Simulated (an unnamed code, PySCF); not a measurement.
Gas-phase reaction (SMILES): CCCC → 2 [CH2]C; the C-C bond at the site shown breaks (other sites are not compared here).

Structures are relaxed separately at B3LYP-D3(BJ)/def2-TZVP in the unnamed code, one conformer each, not searched for the lowest. Cores are frozen in the correlated levels unless marked. UHF or UKS for open shells. Spin-orbit coupling is left out. Non-relativistic. CBS(X,Y): correlation extrapolated as X^-3; Hartree-Fock from the larger set. [CCSD(T)-MP2]/basis is that difference in the basis named. Thermal terms are rigid-rotor harmonic-oscillator values from B3LYP-D3(BJ) frequencies (PySCF) at 298.15 K and 1 atm. 1 Eh = 627.5095 kcal/mol. Electronic entropy comes from spin alone.

```json
[
 {"species": "CCCC", "E, RI-MP2/CBS(cc-pVTZ,cc-pVQZ)+[CCSD(T)-MP2]/cc-pVTZ (unnamed code) (Eh)": "-158.23877", "E, r2SCAN-D4/def2-TZVPD (unnamed code + dftd4) (Eh)": "-158.40384", "H - E (Eh)": "0.13834", "G - E (Eh)": "0.10425"},
 {"species": "[CH2]C", "E, RI-MP2/CBS(cc-pVTZ,cc-pVQZ)+[CCSD(T)-MP2]/cc-pVTZ (unnamed code) (Eh)": "-79.04361", "E, r2SCAN-D4/def2-TZVPD (unnamed code + dftd4) (Eh)": "-79.13460", "H - E (Eh)": "0.06403", "G - E (Eh)": "0.03493"}
]
```

Work out ΔE and ΔH, ΔG, ΔS and the equilibrium constant at 298.15 K at the first level, then ΔH at the second.


1. ΔE = [2×(-79.04361)] - [(-158.23877)] = 0.15155 Eh = 95.1 kcal/mol at RI-MP2/CBS(cc-pVTZ,cc-pVQZ)+[CCSD(T)-MP2]/cc-pVTZ.
2. The terms H - E add up to -0.01028 Eh, so ΔH = (0.15155 + (-0.01028))×627.5095 = 88.6 kcal/mol.
3. The terms G - E add up to -0.03439 Eh, so ΔG = 73.5 kcal/mol, and ΔS = (-0.01028 - (-0.03439))×627509.5/298.15 = 50.7 cal/(mol K).
4. log10 K = -ΔG/(RT ln 10) = -53.9, with RT ln 10 = 1.3642 kcal/mol.
5. With ΔH and ΔS taken as constant, ΔG changes sign near ΔH/ΔS = 1750 K, a rough figure that leaves out heat capacities.
6. At r2SCAN-D4/def2-TZVPD the same steps give ΔE = 84.5 and ΔH = 78.0 kcal/mol, a shift of -10.6 from the first level.
7. Tabulated enthalpies of formation (CCCC -30.1 kcal/mol, ATcT 1.112; [CH2]C 28.9 kcal/mol, G2/97 table) give ΔH = 87.9, so the errors are +0.7 and -9.9 kcal/mol; the tables hold anharmonic motion, scalar relativity, spin-orbit effects, and any other conformers, which both levels lack, and core correlation, which the frozen-core level lacks. G2/97 and CRC values are older and not checked against later work.
